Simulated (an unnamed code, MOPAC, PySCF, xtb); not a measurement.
Noncovalent pair: H2O (SMILES O) (first 3 atoms) with CH4 (SMILES C); geometry from B3LYP-D3(BJ)/def2-TZVP, rigid monomers moved along the line of their centres of mass till H3···C4 is 2.49 Å.
(charge 0, multiplicity 1):
```xyz
8

O     -0.118     0.476    -0.550
H      0.712     0.025    -0.363
H     -0.444     0.759     0.311
C     -0.018    -0.066     2.618
H      0.990     0.248     2.350
H     -0.681     0.798     2.619
H     -0.379    -0.808     1.906
H     -0.003    -0.502     3.616
```

Monomers are frozen at their geometry in the pair; levels with a basis set take the counterpoise correction. Rows marked so take none.

Frozen-core correlation. CBS(a, b) extrapolates the correlation energy as X⁻³ and adds the Hartree–Fock energy of set b. Rows in 3-21G, 6-311+G**, 6-31G* carry no dispersion term and start afresh at each structure (6-31G* with six Cartesian d functions). The state that PM3 reach isn't checked.

Programs: unnamed code (Gaussian basis) for Hartree–Fock, density functionals and correlated methods; MOPAC for PM3 (differences of heats of formation); PySCF for 3-21G rows, 6-311+G** rows, 6-31G* rows, the dispersion terms; xtb for the GFN methods. Values without a source in brackets are computed.

| level | interaction energy (kcal/mol) |
|---|---|
| PM3 | -0.97 |
| GFN1-xTB | -0.60 |
| HF/3-21G (no counterpoise) | -0.42 |
| BP86/6-31G* (no counterpoise) | -0.30 |
| B3LYP/6-311+G** (no counterpoise) | 0.59 |
| B3LYP-D3(BJ)/def2-TZVPPD | -0.24 |
| PBE0/def2-TZVPPD | 0.17 |
| CCSD/aug-cc-pVDZ | ___ |
| CCSD(T)/CBS(aug-cc-pVDZ, aug-cc-pVTZ) | ___ |

**Question.** Some entries are withheld; supply them.

**Answer.** 
- CCSD/aug-cc-pVDZ, interaction energy (kcal/mol): 0.44
- CCSD(T)/CBS(aug-cc-pVDZ, aug-cc-pVTZ), interaction energy (kcal/mol): -0.37

The unnamed code is a program for electronic structure.
